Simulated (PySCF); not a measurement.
# H2O: NMR shifts at several levels of theory, part 2 of 2

PySCF 2.14.0. Atoms count from 0. The steps go on from the part before.

### Step 9. NMR shieldings: B97-2/pcSseg-2

Job settings and geometry (Å):

```
{"job": {"kind": "nmr", "xc": "B97-2", "basis": "pcSseg-2", "pop": false}, "charge": 0, "multiplicity": 1}
O     -0.041170     0.396536     0.000000
H     -0.729748    -0.276184     0.000000
H      0.770917    -0.120353    -0.000000
```

Level: GIAO B97-2/pcSseg-2 NMR shielding, non-relativistic, gas phase.

Output:

```text
coarse grid: 2328 points
cycle   1  E = -76.3554276098  dE =  1.269e-03  |g| = 6.872e-01  |ddm| = 9.352e-01
cycle   2  E = -76.2406905256  dE =  1.147e-01  |g| = 1.048e+00  |ddm| = 7.494e-01
cycle   3  E = -76.4400417322  dE = -1.994e-01  |g| = 2.981e-02  |ddm| = 4.693e-01
cycle   4  E = -76.4401987065  dE = -1.570e-04  |g| = 6.046e-03  |ddm| = 1.227e-02
cycle   5  E = -76.4402032450  dE = -4.538e-06  |g| = 7.912e-04  |ddm| = 2.778e-03
final grid: 21952 points
cycle   6  E = -76.4383083586  dE = -2.796e-05  |g| = 1.192e-03  |ddm| = 7.593e-03
cycle   7  E = -76.4383083696  dE = -1.099e-08  |g| = 8.862e-04  |ddm| = 7.421e-04
cycle   8  E = -76.4383084680  dE = -9.838e-08  |g| = 4.314e-04  |ddm| = 5.002e-04
cycle   9  E = -76.4383084989  dE = -3.095e-08  |g| = 1.191e-05  |ddm| = 1.610e-04
cycle  10  E = -76.4383084990  dE = -1.812e-11  |g| = 2.126e-06  |ddm| = 5.131e-06
converged SCF energy = -76.4383084990

GIAO shielding tensors (ppm)
atom      isotropic    diamagn.    paramagn.     s11        s22        s33       span
  0 O      326.241     383.055     -56.814    302.781    317.690    358.253     55.472
  1 H       31.018      30.811       0.207     23.727     25.338     43.990     20.263
  2 H       31.019      30.812       0.207     23.727     25.338     43.991     20.264
```

It took 0.6 s on 1 thread, shared host.

In short: δ O0 0.0, H1 0.34 ppm (means over like atoms).

### Step 10. Shielding tensors: CAM-B3LYP/pcSseg-2

Job settings and geometry (Å):

```
{"job": {"kind": "nmr", "xc": "CAM-B3LYP", "basis": "pcSseg-2", "pop": false}, "charge": 0, "multiplicity": 1}
O     -0.041170     0.396536     0.000000
H     -0.729748    -0.276184     0.000000
H      0.770917    -0.120353    -0.000000
```

With the program's defaults for keys left out, this is: GIAO CAM-B3LYP/pcSseg-2 NMR shielding, non-relativistic, gas phase.

Output:

```text
coarse grid: 2328 points
cycle   1  E = -76.3684073295  dE = -4.327e-02  |g| = 6.520e-01  |ddm| = 9.320e-01
cycle   2  E = -76.3281129931  dE =  4.029e-02  |g| = 8.316e-01  |ddm| = 6.007e-01
cycle   3  E = -76.4435149532  dE = -1.154e-01  |g| = 3.006e-02  |ddm| = 3.245e-01
cycle   4  E = -76.4436475139  dE = -1.326e-04  |g| = 4.115e-03  |ddm| = 1.061e-02
cycle   5  E = -76.4436506250  dE = -3.111e-06  |g| = 8.039e-04  |ddm| = 3.853e-03
final grid: 21952 points
cycle   6  E = -76.4397477233  dE = -2.143e-05  |g| = 1.832e-03  |ddm| = 6.616e-03
cycle   7  E = -76.4397477069  dE =  1.644e-08  |g| = 1.832e-03  |ddm| = 1.182e-03
cycle   8  E = -76.4397482180  dE = -5.112e-07  |g| = 2.497e-04  |ddm| = 7.140e-04
cycle   9  E = -76.4397482296  dE = -1.151e-08  |g| = 2.373e-05  |ddm| = 1.088e-04
cycle  10  E = -76.4397482297  dE = -1.612e-10  |g| = 3.986e-06  |ddm| = 2.002e-05
converged SCF energy = -76.4397482297

GIAO shielding tensors (ppm)
atom      isotropic    diamagn.    paramagn.     s11        s22        s33       span
  0 O      329.764     381.722     -51.958    306.992    321.191    361.110     54.118
  1 H       30.794      30.761       0.033     23.459     24.976     43.947     20.489
  2 H       30.794      30.762       0.032     23.459     24.976     43.948     20.489
```

Wall time 1.1 s (1 thread, shared host).

This run: δ O0 0.0, H1 0.54 ppm (means over like atoms).

### Step 11. Shielding tensors: wB97X-D/pcSseg-2

Job settings and geometry (Å):

```
{"job": {"kind": "nmr", "xc": "wB97X-D", "basis": "pcSseg-2", "pop": false}, "charge": 0, "multiplicity": 1}
O     -0.041170     0.396536     0.000000
H     -0.729748    -0.276184     0.000000
H      0.770917    -0.120353    -0.000000
```

With the program's defaults for keys left out, this is: GIAO wB97X-D/pcSseg-2 NMR shielding, non-relativistic, gas phase.

Output:

```text
coarse grid: 2328 points
cycle   1  E = -76.3738751580  dE = -6.206e-02  |g| = 6.453e-01  |ddm| = 9.329e-01
cycle   2  E = -76.3617953848  dE =  1.208e-02  |g| = 7.295e-01  |ddm| = 5.295e-01
cycle   3  E = -76.4474318474  dE = -8.564e-02  |g| = 2.804e-02  |ddm| = 2.590e-01
cycle   4  E = -76.4475510825  dE = -1.192e-04  |g| = 5.627e-03  |ddm| = 1.405e-02
cycle   5  E = -76.4475585034  dE = -7.421e-06  |g| = 1.112e-03  |ddm| = 6.789e-03
final grid: 21952 points
cycle   6  E = -76.4419484283  dE = -2.022e-05  |g| = 2.990e-03  |ddm| = 8.560e-03
cycle   7  E = -76.4419483110  dE =  1.173e-07  |g| = 3.004e-03  |ddm| = 1.889e-03
cycle   8  E = -76.4419496875  dE = -1.376e-06  |g| = 2.129e-04  |ddm| = 1.087e-03
cycle   9  E = -76.4419496958  dE = -8.349e-09  |g| = 2.620e-05  |ddm| = 1.395e-04
cycle  10  E = -76.4419496960  dE = -2.166e-10  |g| = 4.462e-06  |ddm| = 4.356e-05
converged SCF energy = -76.4419496960

GIAO shielding tensors (ppm)
atom      isotropic    diamagn.    paramagn.     s11        s22        s33       span
  0 O      326.835     382.541     -55.705    303.431    316.828    360.246     56.815
  1 H       30.930      30.744       0.186     23.624     25.193     43.974     20.350
  2 H       30.933      30.748       0.185     23.627     25.196     43.976     20.350
```

Run time: 0.9 s. Hardware: 1 thread, shared host.

In short: δ O0 0.0, H1 0.42 ppm (means over like atoms).

### Step 12. Shielding tensors: LDA/pcSseg-1

Job settings and geometry (Å):

```
{"job": {"kind": "nmr", "xc": "LDA", "basis": "pcSseg-1", "pop": false}, "charge": 0, "multiplicity": 1}
O     -0.041170     0.396536     0.000000
H     -0.729748    -0.276184     0.000000
H      0.770917    -0.120353    -0.000000
```

Level: GIAO LDA/pcSseg-1 NMR shielding, non-relativistic, gas phase.

Output:

```text
coarse grid: 2328 points
cycle   1  E = -75.7335202357  dE =  6.080e-02  |g| = 7.881e-01  |ddm| = 1.212e+00
cycle   2  E = -75.4869542603  dE =  2.466e-01  |g| = 1.394e+00  |ddm| = 1.140e+00
cycle   3  E = -75.8397440745  dE = -3.528e-01  |g| = 4.254e-02  |ddm| = 8.000e-01
cycle   4  E = -75.8400883760  dE = -3.443e-04  |g| = 7.311e-03  |ddm| = 2.525e-02
cycle   5  E = -75.8400967098  dE = -8.334e-06  |g| = 9.574e-04  |ddm| = 3.589e-03
final grid: 21952 points
cycle   6  E = -75.8545898891  dE = -8.224e-06  |g| = 2.567e-03  |ddm| = 6.001e-03
cycle   7  E = -75.8545876731  dE =  2.216e-06  |g| = 4.555e-03  |ddm| = 3.343e-03
cycle   8  E = -75.8545910685  dE = -3.395e-06  |g| = 1.330e-04  |ddm| = 2.136e-03
cycle   9  E = -75.8545910717  dE = -3.140e-09  |g| = 1.204e-05  |ddm| = 1.036e-04
cycle  10  E = -75.8545910717  dE = -2.683e-11  |g| = 2.664e-06  |ddm| = 8.551e-06
converged SCF energy = -75.8545910717

GIAO shielding tensors (ppm)
atom      isotropic    diamagn.    paramagn.     s11        s22        s33       span
  0 O      342.750     383.883     -41.133    322.879    347.443    357.928     35.049
  1 H       30.779      30.507       0.272     23.468     25.068     43.801     20.332
  2 H       30.780      30.508       0.272     23.469     25.069     43.802     20.333
```

It took 0.3 s on 1 thread, shared host.

Key values: δ O0 0.0, H1 0.05 ppm (means over like atoms).

### Step 13. Nuclear shieldings: BLYP/pcSseg-1

Job settings and geometry (Å):

```
{"job": {"kind": "nmr", "xc": "BLYP", "basis": "pcSseg-1", "pop": false}, "charge": 0, "multiplicity": 1}
O     -0.041170     0.396536     0.000000
H     -0.729748    -0.276184     0.000000
H      0.770917    -0.120353    -0.000000
```

Level: GIAO BLYP/pcSseg-1 NMR shielding, non-relativistic, gas phase.

Output:

```text
coarse grid: 2328 points
cycle   1  E = -76.2640151285  dE =  7.343e-02  |g| = 8.170e-01  |ddm| = 1.229e+00
cycle   2  E = -75.9875124536  dE =  2.765e-01  |g| = 1.452e+00  |ddm| = 1.243e+00
cycle   3  E = -76.3774755738  dE = -3.900e-01  |g| = 4.773e-02  |ddm| = 8.917e-01
cycle   4  E = -76.3779201579  dE = -4.446e-04  |g| = 7.693e-03  |ddm| = 3.028e-02
cycle   5  E = -76.3779294172  dE = -9.259e-06  |g| = 9.687e-04  |ddm| = 3.719e-03
final grid: 21952 points
cycle   6  E = -76.3984390633  dE = -1.085e-05  |g| = 1.054e-03  |ddm| = 6.487e-03
cycle   7  E = -76.3984390945  dE = -3.115e-08  |g| = 1.122e-03  |ddm| = 1.321e-03
cycle   8  E = -76.3984392872  dE = -1.928e-07  |g| = 4.382e-04  |ddm| = 7.533e-04
cycle   9  E = -76.3984393163  dE = -2.909e-08  |g| = 1.231e-05  |ddm| = 2.089e-04
cycle  10  E = -76.3984393163  dE = -2.976e-11  |g| = 2.136e-06  |ddm| = 1.064e-05
converged SCF energy = -76.3984393163

GIAO shielding tensors (ppm)
atom      isotropic    diamagn.    paramagn.     s11        s22        s33       span
  0 O      333.668     382.642     -48.975    312.928    339.343    348.732     35.804
  1 H       31.353      30.957       0.395     24.244     26.098     43.717     19.473
  2 H       31.353      30.958       0.395     24.244     26.098     43.717     19.473
```

It took 0.4 s on 1 thread, shared host.

In short: δ O0 0.0, H1 0.01 ppm (means over like atoms).

### Step 14. NMR shieldings: BP86/pcSseg-1

Job settings and geometry (Å):

```
{"job": {"kind": "nmr", "xc": "BP86", "basis": "pcSseg-1", "pop": false}, "charge": 0, "multiplicity": 1}
O     -0.041170     0.396536     0.000000
H     -0.729748    -0.276184     0.000000
H      0.770917    -0.120353    -0.000000
```

Method: GIAO BP86/pcSseg-1 NMR shielding, non-relativistic, gas phase.

Output:

```text
coarse grid: 2328 points
cycle   1  E = -76.2929630160  dE =  6.047e-02  |g| = 7.728e-01  |ddm| = 1.224e+00
cycle   2  E = -76.0669912916  dE =  2.260e-01  |g| = 1.340e+00  |ddm| = 1.124e+00
cycle   3  E = -76.3961245347  dE = -3.291e-01  |g| = 3.933e-02  |ddm| = 7.823e-01
cycle   4  E = -76.3964218458  dE = -2.973e-04  |g| = 6.786e-03  |ddm| = 2.233e-02
cycle   5  E = -76.3964288753  dE = -7.029e-06  |g| = 9.830e-04  |ddm| = 3.178e-03
final grid: 21952 points
cycle   6  E = -76.4180509989  dE = -9.053e-06  |g| = 2.889e-03  |ddm| = 7.377e-03
cycle   7  E = -76.4180488650  dE =  2.134e-06  |g| = 4.593e-03  |ddm| = 3.526e-03
cycle   8  E = -76.4180522488  dE = -3.384e-06  |g| = 3.073e-04  |ddm| = 2.289e-03
cycle   9  E = -76.4180522573  dE = -8.424e-09  |g| = 9.831e-06  |ddm| = 1.850e-04
cycle  10  E = -76.4180522573  dE = -1.936e-11  |g| = 2.112e-06  |ddm| = 9.032e-06
converged SCF energy = -76.4180522573

GIAO shielding tensors (ppm)
atom      isotropic    diamagn.    paramagn.     s11        s22        s33       span
  0 O      332.555     383.418     -50.864    310.973    335.720    350.970     39.997
  1 H       31.305      30.907       0.398     24.163     25.988     43.764     19.601
  2 H       31.305      30.908       0.397     24.163     25.988     43.765     19.602
```

Wall time 0.4 s (1 thread, shared host).

Key values: δ O0 0.0, H1 -0.04 ppm (means over like atoms).

### Step 15. Comparing the runs: NMR shifts

Isotropic shieldings (ppm), means over like atoms, with basis size and wall time:

| run | H1 | O0 | functions | time |
| --- | --- | --- | --- | --- |
| PBE/pcSseg-2 | 31.17 | 327.9 | 64 | 0.9 s |
| KT2/pcSseg-2 | 31.23 | 324.4 | 64 | 0.8 s |
| KT3/pcSseg-2 | 31.32 | 323.8 | 64 | 1 s |
| B3LYP/pcSseg-2 | 31.00 | 325.9 | 64 | 0.6 s |
| mPW1PW91/pcSseg-2 | 30.94 | 327.1 | 64 | 0.7 s |
| WP04/pcSseg-2 | 30.99 | 314.1 | 64 | 0.7 s |
| B97-2/pcSseg-2 | 31.02 | 326.2 | 64 | 0.6 s |
| CAM-B3LYP/pcSseg-2 | 30.79 | 329.8 | 64 | 1.1 s |
| wB97X-D/pcSseg-2 | 30.93 | 326.8 | 64 | 0.9 s |
| LDA/pcSseg-1 | 30.78 | 342.8 | 27 | 0.3 s |
| BLYP/pcSseg-1 | 31.35 | 333.7 | 27 | 0.4 s |
| BP86/pcSseg-1 | 31.31 | 332.6 | 27 | 0.4 s |

### Step 16. Summary of results

The summary covers parts 1 to 2.

| quantity | value |
| --- | --- |
| point group | C2v |
| rotational constants (main isotopes) | 789.48, 440.59, 282.78 GHz |
| shieldings of H, O (PBE/pcSseg-2, a mean where the table joins atoms) | H1 31.2, O0 327.9 ppm |
| range of the shielding of O0 | 314.1 to 342.8 ppm |

What this shows: Single values in the summary come from the first run of each kind that ended normally (PBE/pcSseg-2), which need not be the best level. Relaxing lowered the energy by 0.003 eV in 2 steps; the close pair that moved most is O0–H2, from 0.969 to 0.963 Å. No frequency check was run at this level, so the end point may be a saddle. At PBE/pcSseg-2: Shielding is most anisotropic at O0 (span 54 ppm, paramagnetic term -54 ppm). Across the 12 runs the shielding of O0 moves most, between 314.1 (WP04/pcSseg-2) and 342.8 ppm (LDA/pcSseg-1).
